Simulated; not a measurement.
in.yaml

```yaml
crystal:
  periodic: [false, false, false]
  atoms:
    - {symbol: Al, position_ang: [0.000000, 0.000000, 1.617200]}
    - {symbol: C, position_ang: [0.000000, 0.000000, -0.229400]}
    - {symbol: O, position_ang: [0.000000, 0.000000, -1.387800]}
basis:
  gaussian: {orbitals: cc-pVDZ}
magnetization: {spin_polarized: false, initial_magnetization: 5}
correlation: {method: ccsdt_q, electrons: outside_noble_gas}
```

```sh
$ dft run in.yaml --threads 1 --pin off --events-out ev --progress --plain --max-ram 2393MiB
```

Log:

```
813 factors; integrals over basis functions are off by at most 2.0e-7 eV
mean field evaluation 1: about -9640.2424 eV, gradient 1.4e1 eV
mean field evaluation 2: about -9640.2485 eV, gradient 1.4e1 eV
mean field evaluation 4: about -9641.7116 eV, gradient 1.7e0 eV
mean field evaluation 8: about -9641.7513 eV, gradient 7.3e-4 eV
mean field evaluation 16: about -9641.9351 eV, gradient 7.5e-1 eV
mean field evaluation 32: about -9640.2424 eV, gradient 1.4e1 eV
mean field evaluation 64: about -9641.5589 eV, gradient 7.5e0 eV
mean field evaluation 96: about -9641.9881 eV, gradient 8.8e-7 eV
mean field evaluation 128: about -9641.7513 eV, gradient 3.0e-2 eV
mean field evaluation 160: about -9639.4714 eV, gradient 7.0e-2 eV
...
cycle   1  -7.73883738 eV  update   5.7e-7
cycle   2  -7.73883749 eV  change   -1.1e-7 eV  update   4.7e-7
cycle   3  -7.73883790 eV  change   -4.1e-7 eV  update   4.8e-7
cycle   4  -7.73883819 eV  change   -2.8e-7 eV  update   4.1e-7
cycle   5  -7.73883875 eV  change   -5.7e-7 eV  update   3.8e-7
cycle   6  -7.73883983 eV  change   -1.1e-6 eV  update   3.4e-7
cycle   7  -7.73884034 eV  change   -5.1e-7 eV  update   2.5e-7
cycle   8  -7.73884113 eV  change   -7.9e-7 eV  update   1.9e-7
cycle   9  -7.73884198 eV  change   -8.5e-7 eV  update   1.3e-7
cycle  10  -7.73884236 eV  change   -3.8e-7 eV  update   7.9e-8
perturbative correction -0.06999667 eV, -0.0025723303 hartree
WARN: these amplitudes may be one of several solutions (largest doubles amplitude 0.53, level shift 0.00 eV)
Total energy: -9649.79690206 eV, -354.6234952836 hartree
```

Ran on 1 thread of Arm Neoverse V2, shared host: 1.9 min wall, 1.1 GiB peak host memory.
